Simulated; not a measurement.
## Si (R-3, No. 148, 8 atoms in the primitive cell; a and c are those of the hexagonal cell, three times as large; start mp-571520; another form than the element's usual one): properties by level of theory

```json
[
 {"level (code)": "LDA", "lattice parameter a (Å)": "9.317", "lattice parameter c (Å)": "5.577"},
 {"level (code)": "PBE", "lattice parameter a (Å)": "9.444", "lattice parameter c (Å)": "5.663"},
 {"level (code)": "PBE-D3(BJ)", "lattice parameter a (Å)": "9.340", "lattice parameter c (Å)": "5.576"},
 {"level (code)": "PBE-D4", "lattice parameter a (Å)": "9.345", "lattice parameter c (Å)": "5.580"},
 {"level (code)": "r²SCAN", "lattice parameter a (Å)": "9.431", "lattice parameter c (Å)": "5.666"}
]
```

Caveats: a distance lies near a switch of the dispersion term, which can move the cell (PBE-D4); the relaxation could not lower the start's symmetry, so the cell can be a saddle point above a distorted one (LDA, PBE, PBE-D3(BJ), PBE-D4, r²SCAN). The program's density-functional and Hartree–Fock values are scalar-relativistic unless marked +SOC, with PAW data made under PBE.

Static lattice: no zero-point or thermal effects.

A start named mp-… is a Materials Project structure, which need not be a measured phase.

The program is an electronic-structure code.
